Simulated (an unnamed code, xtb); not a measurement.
One start relaxed at several levels (xtb for GFN2-xTB, else the unnamed code in def2-TZVP; correlated levels with the program's default frozen cores; the unnamed code runs restricted): CH4, start shape: square planar.

```xyz
5

C      0.0000     0.0000     0.0000
H     -0.0598     0.8330    -0.7646
H     -1.0752     0.1951     0.2966
H      0.0598    -0.8330     0.7646
H      1.0752    -0.1951    -0.2966
```
Charge 0, spin multiplicity 1.

The start has about D4h symmetry, which a relaxation tends to keep; saddle points are then followed down their imaginary modes, and whether a run stops on one can hang on numerical noise. Bonds are judged by distance (1.2 times the sum of covalent radii, 1.32 for bridging hydrogen, 1.5 where pieces are held stiffly; atoms across a flat four-ring of two O, N, S or halogen bridges, and doubly bridged s-block atoms, are not joined).

```json
[
 {"level": "GFN2-xTB", "first stationary point": "saddle of order 2, 3230i, 812i cm⁻¹", "lowering from it (kcal/mol)": "123.7", "final structure": "same bonds, tetrahedral", "point group": "Td", "C–H bonds (Å)": "1.082", "lowest mode (cm⁻¹)": "1386", "rough cost (core-s, shared machine)": "-"},
 {"level": "HF", "first stationary point": "saddle of order 4, 4915i, 1044i, 993i, 993i cm⁻¹", "lowering from it (kcal/mol)": "155.6", "final structure": "same bonds, tetrahedral", "point group": "Td", "C–H bonds (Å)": "1.083", "lowest mode (cm⁻¹)": "1453", "rough cost (core-s, shared machine)": "4"},
 {"level": "r2SCAN", "first stationary point": "saddle of order 4, 3844i, 906i, 649i, 649i cm⁻¹", "lowering from it (kcal/mol)": "131.2", "final structure": "same bonds, tetrahedral", "point group": "Td", "C–H bonds (Å)": "1.089", "lowest mode (cm⁻¹)": "1325", "rough cost (core-s, shared machine)": "20"},
 {"level": "MP2", "first stationary point": "saddle of order 4, 4070i, 981i, 769i, 769i cm⁻¹", "lowering from it (kcal/mol)": "138.2", "final structure": "same bonds, tetrahedral", "point group": "Td", "C–H bonds (Å)": "1.088", "lowest mode (cm⁻¹)": "1358", "rough cost (core-s, shared machine)": "9"},
 {"level": "CCSD(T)", "first stationary point": "saddle of order 4, 4722i, 992i, 781i, 781i cm⁻¹", "lowering from it (kcal/mol)": "140.4", "final structure": "same bonds, tetrahedral", "point group": "Td", "C–H bonds (Å)": "?", "lowest mode (cm⁻¹)": "?", "rough cost (core-s, shared machine)": "40"}
]
```

Question: Estimate the withheld CCSD(T) entries.

Answer: 
- CCSD(T), C–H bonds (Å): 1.091
- CCSD(T), lowest mode (cm⁻¹): 1354

At the first point: The largest imaginary mode puckers the plane towards the tetrahedron. Its wavenumber is unusually large at every level because this motion mixes a low-lying excited state into the closed-shell state (a second-order Jahn–Teller effect), and its size depends strongly on the level.
